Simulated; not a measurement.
Species: Co, charge 1, triplet.

Property: second ionisation energy (Co++ (quartet) against Co+ (triplet)), in eV. UHF or UKS for unpaired electrons; spin-orbit terms are left out. The -DK rows use spin-free X2C, correlate 3s3p of the metal (1s2s2p frozen) and give its partners the cc-pVXZ-DK valence sets. CBS(X,Y): correlation extrapolated as X^-3, Hartree-Fock from the larger set. A bracket is a step between two methods taken in the basis named. Functionals run without relativity, which enters their misses. Open-shell metal atoms are single determinants, not pure terms.

Measured: 17.08 eV (NIST values in pymatgen's periodic table), between the lowest fine-structure levels.

```json
[
 {"level": "HF/cc-pwCVTZ-DK", "program": "unnamed code", "second ionisation energy (eV)": "14.17", "error against that value": "-2.91"},
 {"level": "PBE/def2-TZVPD", "program": "unnamed code", "second ionisation energy (eV)": "18.01", "error against that value": "0.93"},
 {"level": "r2SCAN/def2-TZVPD", "program": "unnamed code", "second ionisation energy (eV)": "17.52", "error against that value": "0.44"},
 {"level": "r2SCANh/def2-TZVPD", "program": "unnamed code", "second ionisation energy (eV)": "17.33", "error against that value": "0.25"},
 {"level": "CCSD/cc-pwCVTZ-DK", "program": "unnamed code", "second ionisation energy (eV)": "16.59", "error against that value": "-0.49"},
 {"level": "CCSD/cc-pwCVQZ-DK", "program": "unnamed code", "second ionisation energy (eV)": "16.74", "error against that value": "-0.34"},
 {"level": "CCSD(T)/CBS(cc-pwCVTZ-DK,cc-pwCVQZ-DK)", "program": "unnamed code", "second ionisation energy (eV)": "17.09", "error against that value": "0.01"},
 {"level": "CCSDT(Q)/cc-pwCVTZ-DK", "program": "unnamed code", "second ionisation energy (eV)": "16.78", "error against that value": "-0.30"},
 {"level": "CCSD(T)/CBS(cc-pwCVTZ-DK,cc-pwCVQZ-DK) + [CCSDT(Q) - CCSD(T)]/cc-pwCVTZ-DK", "program": "unnamed code", "second ionisation energy (eV)": "17.09", "error against that value": "0.01"}
]
```

The program is an electronic-structure code.
